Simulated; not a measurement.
**HC–C–Ga, triplet: the ladder up to UCCSDT(Q)**

Geometry: that of the HC–C–Ga, singlet, kept fixed. The singlet lies 2.6 eV lower here.

```
atom   x (Å)   y (Å)    z (Å)
   C  0.0000  0.0000   0.8450
   C  0.0000  0.0000  -0.3707
  Ga  0.0000  0.0000  -2.3868
   H  0.0000  0.0000   1.9124
```

Basis cc-pVDZ. Correlated methods freeze the noble-gas cores and the filled d shells of p-block atoms, which leaves 12 electrons in 44 orbitals. Prefix R: restricted or restricted open-shell reference; prefix U: unrestricted. No spin–orbit coupling is included, and no scalar relativity.

Full CI isn't at hand for all of this; UCCSDT(Q) serves as the reference, and is uncertain by about the last step of the cluster series. The frozen core follows each run's orbitals, which can shift R against U totals by a few meV for light atoms and by up to 0.1 eV past Ca.

```
UHF ⟨S²⟩                          : 2.012
T1 diagnostic (RCCSD)             : 0.0240
largest doubles amplitude (RCCSD) : 0.082
T1 diagnostic (UCCSD)             : 0.0212
```

| level | E − E(UHF) (eV) |
| --- | --- |
| UMP2 | -7.4132 |
| UCCSD | -7.9056 |
| UCCSD(T) | -8.2867 |

Estimate how far UCCSDT(Q) in cc-pVDZ lies from UCCSD(T). The table doesn't fix it; the size of (T) and the diagnostics are the guide.

UCCSDT(Q) in cc-pVDZ lies 56 meV below UCCSD(T), which is 15 % of the (T) step (-381 meV). The diagnostics are small and the rest is a small part of (T), but (T) is large here. The miss exceeds 1 kcal/mol.

The other levels:

```csv
level,E − E(UCCSDT(Q)) (meV),wall time
UCCSDT,38,–
```

Run but not shown, since their state, orbitals or frozen core can't be matched to the reference's or they repeat it: RHF, RMP2, RCCSD, RCCSD(T), BCCD(T), RCCSDT, RCCSDT(Q).
